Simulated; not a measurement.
Input file for the program: U-wB97X-V/cc-pVTZ on H2O2 (SMILES OO), a point of a bond scan (R = 1.160 Å).

Input:
```yaml
crystal:
  periodic: [false, false, false]
  atoms:
    - {symbol: O, position_ang: [-0.61557604, -0.05788777, 0.38316321]}
    - {symbol: O, position_ang: [0.36938554, -0.05501039, -0.23025481]}
    - {symbol: H, position_ang: [-1.19250173, 0.44901154, -0.20607379]}
    - {symbol: H, position_ang: [0.94586220, 0.44769961, 0.36299702]}
basis:
  gaussian:
    orbitals: cc-pVTZ
hamiltonian:
  xc: {name: wB97X-V}
magnetization: {spin_polarized: true, initial_magnetization: 0}
```

Task: Predict the final total energy.

Result: -151.4724 hartree.
